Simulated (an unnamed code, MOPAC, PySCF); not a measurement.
Dimer: H2O (SMILES O) (first 3 atoms) with CH4 (SMILES C); geometry from B3LYP-D3(BJ)/def2-TZVP, rigid monomers moved along the line of their centres of mass till H3···C4 is 3.16 Å.
(charge 0, multiplicity 1):
```xyz
8

O     -0.1179     0.4764    -0.5500
H      0.7118     0.0254    -0.3627
H     -0.4437     0.7588     0.3109
C     -0.0022    -0.1829     3.2976
H      1.0060     0.1311     3.0286
H     -0.6657     0.6820     3.2978
H     -0.3629    -0.9240     2.5855
H      0.0122    -0.6188     4.2951
```

Interaction energies are E(AB) − E(A) − E(B) at the monomers' geometry in the complex; basis-set methods are counterpoise corrected. Rows marked so take none.

Cores are frozen in the correlated methods. CBS: X⁻³ extrapolation of the correlation energy, Hartree–Fock from the larger set. Rows in 3-21G, 6-311+G**, 6-31G* carry no dispersion term and start afresh at each structure (6-31G* with six Cartesian d functions). MP2/6-31G* freezes PySCF's default core. The state that PM3, PM6 reach isn't checked.

The values were computed with the unnamed code (Gaussian basis) for Hartree–Fock, density functionals and correlated methods; MOPAC for PM3, PM6 (differences of heats of formation); PySCF for 3-21G rows, 6-311+G** rows, 6-31G* rows, the dispersion terms. Each number belongs to the level named beside it.

Other levels give for the interaction energy: PBE/def2-TZVPPD -0.48; B3LYP/def2-TZVPPD -0.08; B3LYP-D3(BJ)/def2-TZVPPD -0.65; wB97M-V/def2-TZVPPD -0.58; CCSD(T)/CBS(aug-cc-pVDZ, aug-cc-pVTZ) -0.65 kcal/mol.

**Question.** What do these common cheap choices give for the same quantity: PM3, PM6, HF/3-21G (no counterpoise), HF/6-31G*, BP86/6-31G* (no counterpoise), B3LYP/6-31G* (no counterpoise), B3LYP/6-311+G** (no counterpoise), MP2/6-31G*?

**Answer.** PM3 -0.55; PM6 -0.40; HF/3-21G (no counterpoise) -0.51; HF/6-31G* -0.10; BP86/6-31G* (no counterpoise) -0.29; B3LYP/6-31G* (no counterpoise) -0.56; B3LYP/6-311+G** (no counterpoise) -0.23; MP2/6-31G* -0.27 kcal/mol. They span -0.56 to -0.10 kcal/mol.

The unnamed code is a quantum-chemistry and plane-wave program.
